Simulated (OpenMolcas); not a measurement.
# One shape, several levels: C2H6OS (dimethyl sulfoxide)

Wanted: a comparison of 3 runs (MP2/cc-pVDZ, MP2/aug-cc-pVDZ, RI-MP2/cc-pVTZ) of C2H6OS (dimethyl sulfoxide). 

Program for the calculation: OpenMolcas 26.06.

### 1 The molecule

C2H6OS has 10 atoms, charge 0, and is taken as a singlet. As SMILES, `CS(C)=O`. Geometry: relaxed at GFN2-xTB.

Bond lengths: C1–S2 1.851 Å, S2–C3 1.851 Å, S2–O4 1.461 Å, C1–H5 1.085 Å, C1–H6 1.084 Å, C1–H7 1.084 Å, C3–H8 1.083 Å, C3–H9 1.084 Å, C3–H10 1.085 Å. Some angles: C1–S2–C3 94.6°, C1–S2–O4 105.9°, C3–S2–O4 105.9°, S2–C1–H5 107.5°, S2–C1–H6 109.6°, S2–C1–H7 108.7°, S2–C3–H8 109.6°, S2–C3–H9 108.6°, S2–C3–H10 107.5°, H5–C1–H6 109.7°.

### 2 The energy at MP2/cc-pVDZ (run 1)

Input file job.inp:

```
&gateway
baslib=$CurrDir
coord
10
angstrom
C       -0.552660       1.037760      -0.719450
S        0.389890      -0.549900      -0.854150
C        0.689940      -0.700900       0.965890
O       -0.597940      -1.575210      -1.183640
H       -0.896530       1.299410      -1.714730
H       -1.404890       0.899740      -0.063760
H        0.112120       1.805710      -0.341660
H       -0.257010      -0.695060       1.492080
H        1.318930       0.122760       1.282920
H        1.198160      -1.644290       1.136500
basis=cc-pVDZ
group=NoSym
&seward
&scf
prorbitals=0
&mbpt2
frozen=8
```

The basis set cc-pVDZ is read from a file made from the Basis Set Exchange's data (not shown).

Started as:

```
export MOLCAS_MEM=1860
pymolcas job.inp > job.log
```

Log:

```text
--- Start Module: gateway ---
[...]
--- Stop Module: gateway /rc=_RC_ALL_IS_WELL_ ---
[...]
      Basis functions           90
[...]
--- Start Module: scf ---
[...]
       Convergence after  12 Iterations
[...]
::    Total SCF energy                               -551.5525189815
[...]
      Total spin, S                                     0.0000000000
[...]
      Total electronic charge=   42.000000
      Total            charge=   -0.000000
[...]
      Dipole Moment (debye):
      Origin of the operator (angstrom)=    0.0592   -0.4734   -0.5317
                   X=  1.6706E+00               Y=  3.2625E+00               Z=  2.1341E+00           Total=  4.2413E+00
      Quadrupole Moment (debye*angstrom):
[...]
--- Stop Module: scf /rc=_RC_ALL_IS_WELL_ ---
[...]
--- Start Module: mbpt2 ---
[...]
WARNING!
Default frozen orbitals as non valence orbitals is overwritten by user input.
Default values:   8
[...]
       Reference weight ( Cref**2 )         =        0.82721
::    Total MBPT2 energy                             -552.1688390230
[...]
      Total MBPT2 calculations                           0.29      0.32
--- Stop Module: mbpt2 /rc=_RC_ALL_IS_WELL_ ---
[...]
```

It took 6.3 s on 1 thread of Arm Neoverse V2, shared host; peak memory 0.49 GiB.

### 3 The energy at MP2/aug-cc-pVDZ (run 2)

Input file job.input:

```
&GATEWAY
BASLIB
$CurrDir
COORD
10
angstrom
C       -0.552660       1.037760      -0.719450
S        0.389890      -0.549900      -0.854150
C        0.689940      -0.700900       0.965890
O       -0.597940      -1.575210      -1.183640
H       -0.896530       1.299410      -1.714730
H       -1.404890       0.899740      -0.063760
H        0.112120       1.805710      -0.341660
H       -0.257010      -0.695060       1.492080
H        1.318930       0.122760       1.282920
H        1.198160      -1.644290       1.136500
BASIS
aug-cc-pVDZ
GROUP
NoSym
&SEWARD
&SCF
PRORBITALS
0
&MBPT2
FROZEN
8
```

The basis set aug-cc-pVDZ is read from a file made from the Basis Set Exchange's data (not shown).

Started as:

```
export MOLCAS_MEM=1860
pymolcas job.input > job.log
```

Log:

```text
--- Start Module: gateway ---
[...]
--- Stop Module: gateway /rc=_RC_ALL_IS_WELL_ ---
[...]
      Basis functions          150
[...]
--- Start Module: scf ---
[...]
       Convergence after  12 Iterations
[...]
::    Total SCF energy                               -551.5776413275
[...]
      Total spin, S                                     0.0000000000
[...]
      Total electronic charge=   42.000000
      Total            charge=   -0.000000
[...]
      Dipole Moment (debye):
      Origin of the operator (angstrom)=    0.0592   -0.4734   -0.5317
                   X=  1.5185E+00               Y=  3.3711E+00               Z=  2.3582E+00           Total=  4.3853E+00
      Quadrupole Moment (debye*angstrom):
[...]
--- Stop Module: scf /rc=_RC_ALL_IS_WELL_ ---
[...]
--- Start Module: mbpt2 ---
[...]
WARNING!
Default frozen orbitals as non valence orbitals is overwritten by user input.
Default values:   8
[...]
       Reference weight ( Cref**2 )         =        0.81508
::    Total MBPT2 energy                             -552.2324704832
[...]
      Total MBPT2 calculations                           1.72      1.91
--- Stop Module: mbpt2 /rc=_RC_ALL_IS_WELL_ ---
[...]
```

Wall time 36 s (1 thread of Arm Neoverse V2, shared host); peak memory 0.98 GiB.

### 4 The energy at RI-MP2/cc-pVTZ (RICD fitting) (run 3)

Input file job.inp:

```
&GATEWAY
  BasLib
  $CurrDir
  Coord
  10
  angstrom
  C       -0.552660       1.037760      -0.719450
  S        0.389890      -0.549900      -0.854150
  C        0.689940      -0.700900       0.965890
  O       -0.597940      -1.575210      -1.183640
  H       -0.896530       1.299410      -1.714730
  H       -1.404890       0.899740      -0.063760
  H        0.112120       1.805710      -0.341660
  H       -0.257010      -0.695060       1.492080
  H        1.318930       0.122760       1.282920
  H        1.198160      -1.644290       1.136500
  Basis
  cc-pVTZ
  Group
  NoSym
  RICD

&SEWARD

&SCF
  PrOrbitals
  0

&MBPT2
  Frozen
  8
```

The basis set cc-pVTZ is read from a file made from the Basis Set Exchange's data (not shown).

Started as:

```
export MOLCAS_MEM=1860
pymolcas job.inp > job.log
```

Log:

```text
--- Start Module: gateway ---
[...]
--- Stop Module: gateway /rc=_RC_ALL_IS_WELL_ ---
[...]
      Basis functions          208
[...]
--- Start Module: scf ---
[...]
       Convergence after  12 Iterations
[...]
::    Total SCF energy                               -551.6472095548
[...]
      Total spin, S                                     0.0000000000
[...]
      Total electronic charge=   42.000000
      Total            charge=   -0.000000
[...]
      Dipole Moment (debye):
      Origin of the operator (angstrom)=    0.0592   -0.4734   -0.5317
                   X=  1.5195E+00               Y=  3.2538E+00               Z=  2.2364E+00           Total=  4.2306E+00
      Quadrupole Moment (debye*angstrom):
[...]
--- Stop Module: scf /rc=_RC_ALL_IS_WELL_ ---
[...]
--- Start Module: mbpt2 ---
[...]
WARNING!
Default frozen orbitals as non valence orbitals is overwritten by user input.
Default values:   8
[...]
       Reference weight ( Cref**2 )         =        0.80567
::    Total MBPT2 energy                             -552.4263532436
[...]
--- Stop Module: mbpt2 /rc=_RC_ALL_IS_WELL_ ---
[...]
```

Run time: 26 s. Hardware: 1 thread of Arm Neoverse V2, shared host; peak memory 0.23 GiB.

### 5 Overview of the runs

```
run                          level  integral approximation  energy (Eh)  dipole moment (D) of the reference  HOMO energy (eV)  LUMO energy (eV)  wall time
  1                    MP2/cc-pVDZ                    none  -552.168839                                4.24             -9.71              4.62      6.3 s
  2                MP2/aug-cc-pVDZ                    none  -552.232470                                4.39             -9.94              0.85       36 s
  3  RI-MP2/cc-pVTZ (RICD fitting)                    RICD  -552.426353                                4.23             -9.92              3.58       26 s
```

### 6 What came out

| quantity | value |
| --- | --- |
| run 3: total energy | -552.42635 Eh |
| run 3: dipole moment (mean-field density) | 4.23 D |
| run 3: HOMO energy (Hartree–Fock orbitals) | -9.92 eV |
| run 3: LUMO energy (Hartree–Fock orbitals) | 3.58 eV |
| run 3: HOMO–LUMO gap (Hartree–Fock orbitals) | 13.51 eV |
| run 3: correlation energy (8 core orbitals frozen) | -779.1 mEh |

All runs together took 68 s, the longest 36 s.
